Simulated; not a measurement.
Input file:

```yaml
crystal:
  periodic: [false, false, false]
  atoms:
    - {symbol: F, position_ang: [0.000000, 0.000000, 0.000000]}
    - {symbol: Mg, position_ang: [0.000000, 0.000000, 2.787000]}
basis:
  gaussian: {orbitals: cc-pVDZ}
total_charge: 1
correlation: {active_space: {ras: {orbitals: [4, 0, 22], electrons: 8, max_holes: 2, max_particles: 2}, fixed_orbitals: true}}
accuracy: high
```

```sh
$ dft run in.yaml --threads 1 --pin off --events-out ev --progress --plain --max-ram 2393MiB
```

Log:

```
562 factors; integrals over basis functions are off by at most 3.1e-9 eV
mean field evaluation 1: about -8115.0073 eV, gradient 8.3e1 eV
mean field evaluation 2: about -8115.0076 eV, gradient 8.3e1 eV
mean field evaluation 4: about -8124.8748 eV, gradient 2.5e1 eV
mean field evaluation 8: about -8126.7666 eV, gradient 1.8e-1 eV
mean field evaluation 16: about -8115.6718 eV, gradient 2.6e-1 eV
mean field -8126.76377151 eV, -298.6530600848 hartree, gradient 2.6e-8 eV, S^2 0.000000; 1 other end points of the search recorded, 0 dependent functions left out
reference -8126.76377151 eV, -298.6530600848 hartree; 10, 10 occupied and 22, 22 virtual orbitals, 562 factors
state -8132.89125601 eV, -298.8782409867 hartree
Total energy: -8132.89125601 eV, -298.8782409867 hartree
```

Natural occupations: 1.9892 1.9806 1.9806 1.8708 0.1249 0.0139 0.0139 0.0073 0.0038 0.0026 0.0026 0.0026 0.0025 0.0025 0.0008 0.0008 0.0003 0.0001 0.0000 0.0000 0.0000 0.0000 0.0000 0.0000.

Ran on 1 thread of AMD EPYC 7B13, shared host: 0.67 s wall, 0.1 GiB peak host memory.
